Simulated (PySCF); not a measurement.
**One shape, several levels: doublet CHFO+**

Aim: a comparison of 6 runs (UHF/STO-3G, UHF/3-21G, UB3LYP/6-31G*, U-wB97M-V/def2-TZVPP, UB2PLYP/def2-TZVPP, USCS-MP2/def2-TZVPP) of doublet CHFO+. Input form: a Python script.

Program for the calculation: PySCF 2.14.0.

1 further run of the same task is left out (set aside as unsound or not needed).

**1. The system as given**

The species is CHFO+ (4 atoms), meant as a doublet with charge +1. SMILES of the parent species: `O=CF`. Geometry: relaxed at PBE0-D4/def2-TZVP. That shape belongs to the parent species and isn't relaxed for this state.

Bond lengths: O1–C2 1.174 Å, C2–F3 1.336 Å, C2–H4 1.097 Å. Angles: O1–C2–F3 122.9°, O1–C2–H4 127.8°, F3–C2–H4 109.3°.

**2. A single-point energy at UHF/STO-3G (run 1)**

job.py reads:

```python
from pyscf import gto

mol = gto.M(
    atom='''
O       -0.889340       0.201180       0.827740
C       -0.046400       0.067520       0.021620
F        0.585200      -1.091810      -0.181820
H        0.350540       0.823120      -0.667550
''',
    charge=1,
    max_memory=1860,
    verbose=3,
    basis='sto-3g',
    spin=1,
)

myscf = mol.UHF()
myscf.conv_tol = 1e-10
myscf.kernel()
if not myscf.converged:
    myscf = myscf.newton().run(myscf.mo_coeff, myscf.mo_occ)

energy = myscf.e_tot
print(f'total energy: {energy:.8f} hartree')
```

On the command line:

```sh
$ OMP_NUM_THREADS=1 python job.py
```

Standard output:

```text
converged SCF energy = -209.518453924378  <S^2> = 0.79503103  2S+1 = 2.0445352
total energy: -209.51845392 hartree
```

Run time: 0.66 s. Hardware: 1 thread of Arm Neoverse V2, shared host; peak memory 0.12 GiB.

**3. The energy at UHF/3-21G (run 2)**

input.xyz reads:

```xyz
4
CHFO
O     -0.889340     0.201180     0.827740
C     -0.046400     0.067520     0.021620
F      0.585200    -1.091810    -0.181820
H      0.350540     0.823120    -0.667550
```

job.py reads:

```python
from pyscf import gto, scf

mol = gto.Mole()
mol.atom = 'input.xyz'
mol.spin = 1
mol.verbose = 3
mol.charge = 1
mol.basis = '3-21g'
mol.max_memory = 1860
mol.build()

hf = scf.UHF(mol)
hf.conv_tol = 1e-10
hf.kernel()
if not hf.converged:
    hf = hf.newton().run(hf.mo_coeff, hf.mo_occ)

energy = hf.e_tot
print('Final energy', energy)
```

On the command line:

```sh
$ OMP_NUM_THREADS=1 python job.py
```

Standard output:

```text
converged SCF energy = -211.159951719965  <S^2> = 0.77649739  2S+1 = 2.0263242
Final energy -211.15995171996548
```

Run time: 0.56 s. Hardware: 1 thread of Arm Neoverse V2, shared host; peak memory 0.1 GiB.

Runs 3 to 5 aren't shown in full; the table further down has their settings and results.

**4. A single-point energy at USCS-MP2/def2-TZVPP (run 6)**

input.py reads:

```python
from pyscf import gto, scf, mp

mol = gto.M(
    atom=[
    ('O', (-0.889340, 0.201180, 0.827740)),
    ('C', (-0.046400, 0.067520, 0.021620)),
    ('F', (0.585200, -1.091810, -0.181820)),
    ('H', (0.350540, 0.823120, -0.667550)),
],
    verbose=4,
    spin=1,
    max_memory=1860,
    charge=1,
    basis='def2-tzvpp',
)

calc0 = scf.UHF(mol)
calc0.conv_tol = 1e-10
calc0.kernel()
if not calc0.converged:
    calc0 = calc0.newton().run(calc0.mo_coeff, calc0.mo_occ)

pt = mp.MP2(calc0, frozen=3).run()
etot = calc0.e_tot + 1.2 * pt.e_corr_os + pt.e_corr_ss / 3
print('Final energy', etot)
```

On the command line:

```sh
$ OMP_NUM_THREADS=1 python input.py
```

Standard output:

```text
PySCF version 2.14.0

[... 112 lines left out ...]
converged SCF energy = -212.435587544074  <S^2> = 0.77065508  2S+1 = 2.0205495
[... 1 line left out ...]
******** <class 'pyscf.mp.ump2.UMP2'> ********
nocc = (np.int64(9), np.int64(8)), nmo = (104, 104)
frozen orbitals 3
E(UMP2) = -213.001351026999  E_corr = -0.565763482925632
E(SCS-UMP2) = -212.99017740037  E_corr = -0.55458985629591
E_corr(same-spin) = -0.143453449863286
E_corr(oppo-spin) = -0.422310033062346
Final energy -212.99017740036967
```

It took 5.7 s on 1 thread of Arm Neoverse V2, shared host; peak memory 0.29 GiB.

**5. All runs side by side**

| run | level | integration grid | nlc grid | energy (Eh) | HOMO energy (eV) | LUMO energy (eV) | ⟨S²⟩ | wall time |
| --- | --- | --- | --- | --- | --- | --- | --- | --- |
| 1 | UHF/STO-3G | – | – | -209.518454 | -23.02 | -6.35 | 0.795 | 0.66 s |
| 2 | UHF/3-21G | – | – | -211.159952 | -25.31 | -9.02 | 0.776 | 0.56 s |
| 3 | UB3LYP/6-31G* (spherical functions) | 5 | – | -213.305180 | -20.17 | -15.86 | 0.756 | 9.9 s |
| 4 | U-wB97M-V/def2-TZVPP | 5 | 1 | -213.347076 | -23.09 | -13.05 | 0.757 | 2.4 min |
| 5 | UB2PLYP/def2-TZVPP | 5 | – | -213.270855 | -22.60 | -13.06 | 0.761 | 36 s |
| 6 | USCS-MP2/def2-TZVPP | – | – | -212.990177 | -25.50 | -8.74 | 0.771 | 5.7 s |

**6. Outcome**

| quantity | value |
| --- | --- |
| run 6: total energy | -212.99018 Eh |
| run 6: HOMO energy (Hartree–Fock orbitals) (highest over α and β) | -25.50 eV |
| run 6: LUMO energy (Hartree–Fock orbitals) (lowest over α and β) | -8.74 eV |
| run 6: correlation energy (3 core orbitals frozen) | -554.6 mEh |
| run 6: ⟨S²⟩ of the reference determinant | 0.771 |

**Reading.** Totals of different functionals can't be ranked against each other. In run 1 the basis is minimal, so the values are rough. All runs together took 3.3 min, the longest 2.4 min.
